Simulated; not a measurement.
Seven cases of spin gap of first-row species (electronic energies, eV); geometries: B3LYP-D3(BJ)/def2-TZVP, each state at its own, so the gaps are adiabatic. The cases were drawn at random from those of this class that have a high level and all functionals. Left out are anions, K, Ca, elements past Kr, ionisation of Li, Na and Mg, pi-pi* triplets of linear molecules. Runs that doubt their state (but for the N2H4 triplet, see below), and full CI more than 15 mEh from coupled cluster, are set aside; a case stays where another high level and all functionals remain. AFQMC serves as high level only in triple zeta or larger, with a steady walk, a bar under 0.8 kcal/mol and agreement with other high levels or trials where they ran; where none ran, an unstable determinant or (outside 3d species) a high T1 diagnostic also bars it, so strongly correlated cases are thinned. No case was kept or dropped by the size of a functional's miss. High levels with a bar over 0.5 kcal/mol are left out too, and the seventh case lies inside the range of the six. Affinities count positive where energy is released, gaps as the second state minus the first. PBE is by the program in def2-TZVPD. High levels: P = CCSD(T)/CBS(cc-pVQZ,cc-pV5Z) + [CCSDT(Q) - CCSD(T)]/cc-pVQZ + [CCSDTQ - CCSDT(Q)]/cc-pVDZ + core + X2C; Q = CCSD(T)/CBS(cc-pVQZ,cc-pV5Z) + [CCSDT(Q) - CCSD(T)]/cc-pVTZ + [CCSDTQ - CCSDT(Q)]/cc-pVDZ + core + X2C; R = CCSD(T)/CBS(cc-pVQZ,cc-pV5Z) + [CCSDT(Q) - CCSD(T)]/cc-pVTZ + core + X2C; S = CCSD(T)/CBS(cc-pVTZ,cc-pVQZ) + [CCSDT(Q) - CCSD(T)]/cc-pVDZ + core + X2C; T = CCSD(T)/CBS(cc-pVTZ,cc-pVQZ) + [CCSDT(Q) - CCSD(T)]/cc-pVTZ + core + X2C. UHF or UKS for unpaired electrons; spin-orbit terms are left out. CBS(X,Y): correlation extrapolated as X^-3, Hartree-Fock from the larger set (Q,5: extrapolated as (X+1)exp(-9√X)). A bracket is a step between two methods taken in the basis named. Functionals run without relativity, which enters their misses. The high levels' sets lack diffuse functions, which PBE's set has, so gaps to diffuse, Rydberg-like triplets (as in NH3) can come out too high there. '+ core + X2C': CCSD(T) terms for core correlation (cc-pwCVTZ) and scalar relativity (cc-pVTZ-DK). The UHF reference of CHN (parent SMILES C#N, triplet) is spin-contaminated (<S^2> up to 0.08 over the pure value in the sets run). The UHF reference of CHN (parent SMILES [C-]#[NH+], triplet) is spin-contaminated (<S^2> up to 0.31 over the pure value in the sets run). The determinant of H4N2 (parent SMILES NN, triplet) is a saddle point of the SCF energy; a lower one exists, so the coupled-cluster gap may belong to a higher state. This row has the largest difference from PBE, and the line leans on it. The spin of CHN (parent SMILES C#N, triplet) was assumed, and the state is the lowest solution found for it. The spin of H3N (parent SMILES N, triplet) was assumed, and the state is the lowest solution found for it. The spin of BFO (parent SMILES O=BF, triplet) was assumed, and the state is the lowest solution found for it. The spin of H4N2 (parent SMILES NN, triplet) was assumed. The spin of C2H4O (parent SMILES CC=O, triplet) was assumed, and the state is the lowest solution found for it. The spin of H2BN (parent SMILES B=N, triplet) was assumed, and the state is the lowest solution found for it. The spin of CHN (parent SMILES [C-]#[NH+], triplet) was assumed, and the state is the lowest solution found for it.

```csv
case,PBE,level,high level
"CHN (SMILES C#N) → CHN (parent SMILES C#N, triplet)",4.66,P,4.82
"NH3 (SMILES N) → NH3 (parent SMILES N, triplet)",5.22,P,5.72
"BOF (fluoro(oxo)borane, SMILES O=BF) → BOF (parent SMILES O=BF, triplet)",4.29,R,4.48
"N2H4 (SMILES NN) → N2H4 (parent SMILES NN, triplet)",3.59,T,4.45
"C2H4O (acetaldehyde, SMILES O=CC) → C2H4O (parent SMILES CC=O, triplet)",3.18,S,3.47
"BNH2 (iminoborane, SMILES B=N) → BNH2 (parent SMILES B=N, triplet)",4.04,Q,4.29
"CHN (SMILES [C-]#[NH+]) → CHN (parent SMILES [NH+]#[C-], triplet)",4.35,Q,withheld
```

Task: Fit a straight line from PBE to the high level over the first six rows by least squares, predict the seventh, and compare with the calculation.

Result: Means: PBE 4.163, high level 4.538. Sxx = 2.69013, Sxy = 2.51293, slope 0.9341, intercept +0.649 eV; residual standard deviation 0.29 eV. Seventh row: 0.9341·(4.35) +0.649 = 4.71 eV. The calculation gave 4.65 eV: the line differs from it by +0.06, PBE itself by -0.30.
